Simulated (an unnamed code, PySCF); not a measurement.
System: CH₂N (charge 0, doublet). It need not be the lowest isomer of its formula. 
Structure (B3LYP-D3(BJ)/def2-TZVP (unnamed code) minimum search):
```
C
N 1 1.2376
H 1 1.0983 2 121.58
H 1 1.0983 3 116.84 2 -180.00
```
Charge 0, spin multiplicity 2.

Wanted: vertical ionisation energy (to the singlet state of charge +1; each state is the SCF solution reached for its spin; the UHF <S^2> is 0.93 for the doublet (pure: 0.75); for the singlet the Hartree-Fock reference is unstable and T1 is 0.039), in eV. Cores are frozen in the correlated levels unless marked. UHF or UKS for open shells. No spin-orbit coupling. Non-relativistic. CBS(X,Y): correlation extrapolated as X^-3; Hartree-Fock from the larger set. The bracket is a focal-point correction in the basis named.

| level | program | vertical ionisation energy (eV) |
|---|---|---|
| HF/def2-TZVPPD | unnamed code | 10.33 |
| PBE0/def2-TZVPD | unnamed code | 10.74 |
| CAM-B3LYP/def2-TZVPD | unnamed code | 10.78 |
| wB97M-V/def2-TZVPD | unnamed code | 10.48 |
| wB97X-V/def2-TZVPD | unnamed code | 10.61 |
| B2PLYP/def2-TZVPD | unnamed code | 10.61 |
| MP2/def2-SVPD | unnamed code | 10.46 |
| MP2/CBS(def2-TZVPPD,def2-QZVPPD) | unnamed code | 10.56 |
| RI-MP2/def2-TZVPPD | unnamed code | 10.51 |
| RI-MP2/CBS(aug-cc-pVTZ,aug-cc-pVQZ) | unnamed code | 10.56 |
| CCSD/def2-QZVPPD | unnamed code | 10.58 |
| CCSD/CBS(def2-TZVPPD,def2-QZVPPD) | unnamed code | 10.61 |
| RI-MP2/CBS(aug-cc-pVTZ,aug-cc-pVQZ)+[CCSD(T)-MP2]/aug-cc-pVDZ | unnamed code | 10.54 |
| RI-MP2/CBS(def2-TZVPPD,def2-QZVPPD)+[CCSD(T)-MP2]/def2-SVPD | unnamed code | 10.54 |
| CCSD(T)/CBS(def2-TZVPPD,def2-QZVPPD) | unnamed code | 10.58 |

For comparison, minus the highest occupied orbital energy (PySCF): 6.37 eV at M06-L/def2-TZVPD, 7.50 eV at B3LYP/def2-TZVPD, 7.85 eV at PW6B95/def2-TZVPD.
